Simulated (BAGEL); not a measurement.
# A workflow on singlet C2H6Al+

Aim: a single-point energy (singlet C2H6Al+, HF/6-31G*), then the energy (doublet C2H6Al, NEVPT2(3,3)/6-31G*), then the energy (doublet C2H6Al, CASPT2(3,3)/6-31G*) of C2H6Al. 

Program for the calculation: BAGEL 1.2.2.

### 1 The molecule

The species is C2H6Al+ (9 atoms), meant as a singlet with charge +1. As SMILES of the parent species, `[CH3][Al][CH3]`. That shape belongs to the parent species and isn't relaxed for this state. At this shape a bond of the SMILES string is far longer than usual.

Bond lengths: C1–Al2 1.972 Å, Al2–C3 1.969 Å, C1–H4 1.095 Å, C1–H5 1.095 Å, C1–H6 1.095 Å, C3–H7 1.097 Å, C3–H8 1.097 Å. Angles: C1–Al2–C3 118.6°, Al2–C1–H4 111.5°, Al2–C1–H5 111.1°, Al2–C1–H6 111.0°, Al2–C3–H7 109.3°, Al2–C3–H8 109.4°, H4–C1–H5 108.3°, H4–C1–H6 108.2°, H5–C1–H6 106.6°, H7–C3–H8 106.9°.

### 2 The energy at HF/6-31G(d) (density fitting with svp-jkfit, spherical functions) (run 1)

job.json reads:

```json
{ "bagel": [

{
  "title": "molecule",
  "basis": "6-31gs.json",
  "df_basis": "svp-jkfit",
  "angstrom": "true",
  "geometry": [
    { "atom": "C", "xyz": [      -2.379186,       1.416614,      -2.087355 ] },
    { "atom": "Al", "xyz": [      -0.837486,       0.991514,      -0.933955 ] },
    { "atom": "C", "xyz": [      -0.691186,      -0.825386,      -0.188055 ] },
    { "atom": "H", "xyz": [      -3.036286,       0.550514,      -2.214855 ] },
    { "atom": "H", "xyz": [      -2.050386,       1.746914,      -3.077755 ] },
    { "atom": "H", "xyz": [      -2.969986,       2.236014,      -1.665555 ] },
    { "atom": "H", "xyz": [      -0.653186,      -1.552186,      -1.008455 ] },
    { "atom": "H", "xyz": [      -1.590286,      -1.051886,       0.397645 ] },
    { "atom": "H", "xyz": [       1.748700,      -1.270300,       1.594400 ] }
  ]
},

{ "title": "hf", "charge": 1 },

{ "title": "print", "file": "orbitals.molden", "orbitals": "true" }

]}
```

The basis set 6-31G* is read from a file made from the Basis Set Exchange's data (not shown).

Started as:

```sh
$ BAGEL_NUM_THREADS=1 BAGEL job.json > job.out
```

Standard output:

```text
* using 1 threads per process

  ===============================================================
  ===============================================================

  *** Geometry ***

  { "atom" : "C", "xyz" : [     -4.496010,      2.677012,     -3.944529 ] },
  { "atom" : "Al", "xyz" : [     -1.582619,      1.873690,     -1.764919 ] },
  { "atom" : "C", "xyz" : [     -1.306152,     -1.559753,     -0.355372 ] },
  { "atom" : "H", "xyz" : [     -5.737749,      1.040321,     -4.185469 ] },
  { "atom" : "H", "xyz" : [     -3.874668,      3.301189,     -5.816114 ] },
  { "atom" : "H", "xyz" : [     -5.612460,      4.225454,     -3.147443 ] },
  { "atom" : "H", "xyz" : [     -1.234343,     -2.933206,     -1.905704 ] },
  { "atom" : "H", "xyz" : [     -3.005205,     -1.987776,      0.751440 ] },
  { "atom" : "H", "xyz" : [      3.304564,     -2.400519,      3.012979 ] },

  Number of auxiliary basis functions:      386

  Since a DF basis is specified, we compute 2- and 3-index integrals:
    o Being stored without compression. Storage requirement is 0.010 GB

  Number of basis functions:       58
  Number of electrons      :       31

    * METHOD: MOLECULE                             0.12

  *** RHF ***

  === Nuclear Repulsion ===
    85.3631526552

      * DIIS with orbital gradients will be used.

  === RHF iteration (6-31gs.json) ===
      0       -320.35370814          0.02172467           0.02
      1       -320.31033953          0.02678537           0.02
      2       -320.56165524          0.00358112           0.02
      3       -320.56830568          0.00209313           0.02
      4       -320.57072303          0.00075459           0.02
      5       -320.57147852          0.00042826           0.02
      6       -320.57199085          0.00019868           0.02
      7       -320.57212644          0.00010145           0.02
      8       -320.57214981          0.00003187           0.02
      9       -320.57215070          0.00001453           0.02
     10       -320.57215086          0.00000479           0.02
     11       -320.57215089          0.00000206           0.02
     12       -320.57215089          0.00000067           0.02
     13       -320.57215089          0.00000020           0.02
     14       -320.57215089          0.00000008           0.03
     15       -320.57215089          0.00000004           0.02
     16       -320.57215089          0.00000002           0.03
     17       -320.57215089          0.00000001           0.02
    * SCF iteration converged.

    * Permanent dipole moment:
           (   -0.668287,    -0.920635,    -0.099595) a.u.

    * METHOD: HF                                   0.51

    * METHOD: PRINT                                0.01

  ===============================================================
```

It took 0.8 s on 1 thread of Arm Neoverse V2, shared host; peak memory 0.14 GiB.

### 3 Doublet neutral C2H6Al: the energy at NEVPT2(3,3)/6-31G(d) (density fitting with svp-jkfit, spherical functions) (run 2)

input.json reads:

```json
{ "bagel" : [

{
  "title" : "molecule",
  "basis" : "6-31gs.json",
  "df_basis" : "svp-jkfit",
  "angstrom" : true,
  "geometry" : [
    { "atom" : "C", "xyz" : [      -2.379186,       1.416614,      -2.087355 ] },
    { "atom" : "Al", "xyz" : [      -0.837486,       0.991514,      -0.933955 ] },
    { "atom" : "C", "xyz" : [      -0.691186,      -0.825386,      -0.188055 ] },
    { "atom" : "H", "xyz" : [      -3.036286,       0.550514,      -2.214855 ] },
    { "atom" : "H", "xyz" : [      -2.050386,       1.746914,      -3.077755 ] },
    { "atom" : "H", "xyz" : [      -2.969986,       2.236014,      -1.665555 ] },
    { "atom" : "H", "xyz" : [      -0.653186,      -1.552186,      -1.008455 ] },
    { "atom" : "H", "xyz" : [      -1.590286,      -1.051886,       0.397645 ] },
    { "atom" : "H", "xyz" : [       1.748700,      -1.270300,       1.594400 ] }
  ]
},

{
  "title" : "hf",
  "charge" : 1
},

{
  "title" : "casscf",
  "nstate" : 1,
  "nact" : 3,
  "nclosed" : 14,
  "nspin" : 1,
  "active" : [15, 16, 17],
  "maxiter" : 200,
  "natocc" : true
},

{
  "title" : "nevpt2",
  "nstate" : 1,
  "nact" : 3,
  "nclosed" : 14,
  "nspin" : 1,
  "active" : [15, 16, 17],
  "maxiter" : 200,
  "natocc" : true,
  "ncore" : 7
},

{
  "title" : "print",
  "file" : "orbitals.molden",
  "orbitals" : true
}

]}
```

The basis set 6-31G* is read from a file made from the Basis Set Exchange's data (not shown).

Started as:

```sh
$ BAGEL_NUM_THREADS=1 BAGEL input.json > input.out
```

Standard output:

```text
* using 1 threads per process

  ===============================================================
  ===============================================================

  *** Geometry ***

  { "atom" : "C", "xyz" : [     -4.496010,      2.677012,     -3.944529 ] },
  { "atom" : "Al", "xyz" : [     -1.582619,      1.873690,     -1.764919 ] },
  { "atom" : "C", "xyz" : [     -1.306152,     -1.559753,     -0.355372 ] },
[... 5 lines of this table left out ...]
  { "atom" : "H", "xyz" : [      3.304564,     -2.400519,      3.012979 ] },

  Number of auxiliary basis functions:      386

  Since a DF basis is specified, we compute 2- and 3-index integrals:
    o Being stored without compression. Storage requirement is 0.010 GB

[... 18 lines left out ...]
    * SCF iteration converged.
[... 1 line left out ...]
    * Permanent dipole moment:
[... 28 lines left out ...]
    * Second-order optimization converged. *
[... 11 lines left out ...]
     * ci vector, state   0, <S^2> = 0.7500
       2a.     0.7694774334
       .a2     0.5830134326
       aba    -0.2059383353
       aab    -0.1036343973
       baa    -0.1023039380
       a.2     0.0513175736

    * METHOD: CASSCF                               1.23

    * freezing 7 orbitals

  === DF-NEVPT2 calculation ===

    * 3-index integral transformation done
    * assembly done

      NEVPT2 correlation energy:   -0.2772029143      0.05

          (+0)     -0.2180872037
          (+0)'    -0.0088992071
          (+1)     -0.0113879216
          (+1)'    -0.0001424317
          (+2)     -0.0000779986
          (-1)     -0.0378432982
          (-1)'    -0.0000969552
          (-2)     -0.0006678982

      NEVPT2 total energy:       -321.2337498482

    * METHOD: NEVPT2                               0.10

    * METHOD: PRINT                                0.01

  ===============================================================
```

Wall time 2.1 s (1 thread of Arm Neoverse V2, shared host); peak memory 0.14 GiB.

### 4 Doublet neutral C2H6Al: a single-point energy at CASPT2(3,3)/6-31G(d) (density fitting with svp-jkfit, spherical functions) (run 3)

job.json reads:

```json
{ "bagel" : [

{
  "title" : "molecule",
  "basis" : "6-31gs.json",
  "df_basis" : "svp-jkfit",
  "angstrom" : true,
  "geometry" : [
    { "atom" : "C", "xyz" : [      -2.379186,       1.416614,      -2.087355 ] },
    { "atom" : "Al", "xyz" : [      -0.837486,       0.991514,      -0.933955 ] },
    { "atom" : "C", "xyz" : [      -0.691186,      -0.825386,      -0.188055 ] },
    { "atom" : "H", "xyz" : [      -3.036286,       0.550514,      -2.214855 ] },
    { "atom" : "H", "xyz" : [      -2.050386,       1.746914,      -3.077755 ] },
    { "atom" : "H", "xyz" : [      -2.969986,       2.236014,      -1.665555 ] },
    { "atom" : "H", "xyz" : [      -0.653186,      -1.552186,      -1.008455 ] },
    { "atom" : "H", "xyz" : [      -1.590286,      -1.051886,       0.397645 ] },
    { "atom" : "H", "xyz" : [       1.748700,      -1.270300,       1.594400 ] }
  ]
},

{ "title" : "hf", "charge" : 1 },

{ "title" : "casscf", "nstate" : 1, "nact" : 3, "nclosed" : 14, "nspin" : 1, "active" : [15, 16, 17], "maxiter" : 200, "natocc" : true },

{ "title" : "print", "file" : "orbitals.molden", "orbitals" : true },

{ "title" : "smith", "method" : "caspt2", "ms" : true, "xms" : true, "sssr" : true, "shift" : 0.2, "shift_imag" : true, "ncore" : 7 }

]}
```

The basis set 6-31G* is read from a file made from the Basis Set Exchange's data (not shown).

Started as:

```sh
$ BAGEL_NUM_THREADS=1 BAGEL job.json > job.out
```

Standard output:

```text
* using 1 threads per process

  ===============================================================
  ===============================================================

  *** Geometry ***

  { "atom" : "C", "xyz" : [     -4.496010,      2.677012,     -3.944529 ] },
  { "atom" : "Al", "xyz" : [     -1.582619,      1.873690,     -1.764919 ] },
  { "atom" : "C", "xyz" : [     -1.306152,     -1.559753,     -0.355372 ] },
[... 5 lines of this table left out ...]
  { "atom" : "H", "xyz" : [      3.304564,     -2.400519,      3.012979 ] },

  Number of auxiliary basis functions:      386

  Since a DF basis is specified, we compute 2- and 3-index integrals:
    o Being stored without compression. Storage requirement is 0.010 GB

[... 18 lines left out ...]
    * SCF iteration converged.
[... 1 line left out ...]
    * Permanent dipole moment:
[... 28 lines left out ...]
    * Second-order optimization converged. *
[... 11 lines left out ...]
     * ci vector, state   0, <S^2> = 0.7500
[... 20 lines left out ...]
    * Zeroth order energy : state  0       -0.4147075216
[... 4 lines left out ...]
       #      aibj      arbs      arbi      airj      risj      airs      arst      rist         Etot      error   time
[... 2 lines left out ...]
       0  -0.21702  -0.00093  -0.04155  -0.01267  -0.00013  -0.00919  -0.00015  -0.00021   -0.2818538  0.0006322   0.03
       1  -0.21703  -0.00094  -0.04158  -0.01268  -0.00013  -0.00924  -0.00015  -0.00022   -0.2819763  0.0000701   0.02
       2  -0.21703  -0.00094  -0.04159  -0.01268  -0.00013  -0.00924  -0.00015  -0.00022   -0.2819781  0.0000083   0.02
       3  -0.21703  -0.00094  -0.04158  -0.01268  -0.00013  -0.00925  -0.00015  -0.00022   -0.2819781  0.0000012   0.02
       4  -0.21703  -0.00094  -0.04158  -0.01268  -0.00013  -0.00925  -0.00015  -0.00022   -0.2819781  0.0000001   0.02

      ------------------------------------------------------------------------------------------------------------------

    * CASPT2 energy : state  0     -321.2407496916
        w/o shift correction       -321.2385250293
        reference weight              0.8996229651

    * METHOD: SMITH                                0.20

  ===============================================================
```

It took 2.2 s on 1 thread of Arm Neoverse V2, shared host; peak memory 0.14 GiB.

### 5 Outcome

| quantity | value |
| --- | --- |
| run 1, HF/6-31G*: total energy | -320.57215 Eh |
| run 1, HF/6-31G*: HOMO energy | -12.15 eV |
| run 1, HF/6-31G*: LUMO energy | -6.20 eV |
| run 1, HF/6-31G*: HOMO–LUMO gap | 5.95 eV |
| doublet neutral C2H6Al, run 2: total energy | -321.23375 Eh |
| doublet neutral C2H6Al, run 3: total energy | -321.24075 Eh |
